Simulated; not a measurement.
The same path of AlH3O + H4Si (10 atoms, charge 0, multiplicity 1) was run twice with different band settings. Lost on the way: Si6–H10. Made: Al1–Si6, O2–H10.

The calculation used RKS B3LYP-D4/6-31G*.

Relaxed end points:

```xyz
10
Properties=species:S:1:pos:R:3
Al 0.036 -0.264 0.368
O -0.237 -1.319 1.698
H -1.138 -1.565 1.944
H 1.548 -0.027 -0.022
H -1.194 0.236 -0.507
Si 0.138 3.071 1.048
H 1.160 3.722 1.903
H 0.565 3.046 -0.369
H -1.180 3.735 1.193
H -0.012 1.660 1.523
```

```xyz
10
Properties=species:S:1:pos:R:3
Al 0.129 0.427 -0.007
O -0.202 -0.370 1.859
H -1.143 -0.361 2.103
H 1.563 -0.195 -0.324
H -1.184 -0.191 -0.677
Si 0.066 2.808 0.658
H 0.856 3.028 1.920
H 0.621 3.781 -0.331
H -1.306 3.304 0.999
H 0.285 0.064 2.580
```

Common settings: spring 5.0 eV/Å²; optimiser quadratic models (default); start path through a guess of the saddle point; force threshold 0.05 eV/Å; iteration limit 60; end points relaxed.

| run | movable images | climbing image |
| --- | --- | --- |
| 1 | 7 | yes |
| 2 | 8 | no |

Problem. What does each run give, and how far can it be trusted?

Solution. Run 1: converged after 21 iterations, highest image 1.534 eV above the first end. A vibrational analysis at the climbing image gives one clearly imaginary mode, 1331i cm⁻¹: a first-order saddle point.
Run 2: converged after 15 iterations, highest image 1.375 eV above the first end. No image climbed, so the highest image needn't sit at the top of the path.
The orbitals stay closed-shell, which can raise the energy where a bond breaks towards radicals; this wasn't checked here.

Wall-clock times: B3LYP-D4/6-31G* relaxation (2 runs, 10 atoms), 23 to 30 s each; B3LYP-D4/6-31G* vibrational analysis, 89 s; B3LYP-D4/6-31G* path search (2 runs, 10 atoms), 4.1 to 4.7 min each. They ran on one thread of Intel Xeon Platinum 8488C (Sapphire Rapids). The times give a sense of scale, and aren't a controlled comparison. The hosts were shared, and the program was a development build.
